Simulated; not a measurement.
The input, for the program:

```yaml
crystal:
  periodic: [false, false, false]
  atoms:
    - {symbol: C, position_ang: [0.000000, -1.295042, 0.783371]}
    - {symbol: Si, position_ang: [0.000000, 0.307666, 1.547779]}
    - {symbol: Ge, position_ang: [0.000000, 0.087954, -0.769988]}
    - {symbol: H, position_ang: [0.000000, 0.520279, 3.028890]}
basis:
  gaussian: {orbitals: STO-3G}
magnetization: {spin_polarized: false, initial_magnetization: 3}
correlation: {method: fic_mrcisd_q_relaxed, electrons: valence, active_space: {window: {electrons: 3, orbitals: 6}}}
```

```sh
$ dft run in.yaml --threads 1 --pin off --events-out ev --progress --plain --max-ram 2393MiB
```

**Question.** Roughly how long does this take on 1 thread of Arm Neoverse V1, shared host, and how much host memory?

**Answer.** 4.6 s wall and 0.21 GiB.

```
351 factors; integrals over basis functions are off by at most 3.6e-5 eV
mean field evaluation 1: about -64625.2023 eV, gradient 1.6e1 eV
mean field evaluation 2: about -64625.2311 eV, gradient 1.6e1 eV
mean field evaluation 4: about -64627.0615 eV, gradient 3.0e0 eV
mean field evaluation 8: about -64627.3378 eV, gradient 2.9e-1 eV
mean field evaluation 16: about -64627.3461 eV, gradient 1.1e-2 eV
mean field evaluation 32: about -64625.2023 eV, gradient 1.6e1 eV
mean field evaluation 64: about -64627.3461 eV, gradient 1.7e-2 eV
mean field evaluation 96: about -64625.7831 eV, gradient 3.2e0 eV
mean field evaluation 128: about -64627.9856 eV, gradient 1.7e0 eV
mean field -64628.04408234 eV, -2375.0368135644 hartree, gradient 1.7e-6 eV, S^2 3.750000; 9 other end points of the search recorded, 0 dependent functions left out
reference -64628.04408234 eV, -2375.0368135644 hartree; 28, 25 occupied and 5, 8 virtual orbitals, 351 factors
state -64628.11080025 eV, -2375.0392654022 hartree
contracted CI cycle   1: correlation 0.00000000 eV, 0.0000000000 hartree, residual 1.00e1 eV
contracted CI cycle   2: correlation -2.69608316 eV, -0.0990792287 hartree, residual 3.06e0 eV
contracted CI cycle   3: correlation -2.99739145 eV, -0.1101521040 hartree, residual 1.46e0 eV
contracted CI cycle   4: correlation -3.06894612 eV, -0.1127816898 hartree, residual 6.15e-1 eV
contracted CI cycle   5: correlation -3.08051958 eV, -0.1132070064 hartree, residual 2.86e-1 eV
contracted CI cycle   6: correlation -3.08330856 eV, -0.1133094997 hartree, residual 1.25e-1 eV
contracted CI cycle   7: correlation -3.08387271 eV, -0.1133302319 hartree, residual 6.11e-2 eV
contracted CI cycle   8: correlation -3.08399147 eV, -0.1133345962 hartree, residual 2.87e-2 eV
contracted CI cycle   9: correlation -3.08402398 eV, -0.1133357909 hartree, residual 1.33e-2 eV
contracted CI cycle  10: correlation -3.08403095 eV, -0.1133360469 hartree, residual 6.82e-3 eV
contracted CI cycle  11: correlation -3.08403272 eV, -0.1133361121 hartree, residual 3.32e-3 eV
contracted CI cycle  12: correlation -3.08403315 eV, -0.1133361278 hartree, residual 2.01e-3 eV
state -64628.11080025 eV, -2375.0392654022 hartree; corrected -64631.57116226 eV, -2375.1664313608 hartree
Total energy: -64631.57116226 eV, -2375.1664313608 hartree
```

Natural occupations: 0.9989 0.9972 0.9961 0.0039 0.0028 0.0011.
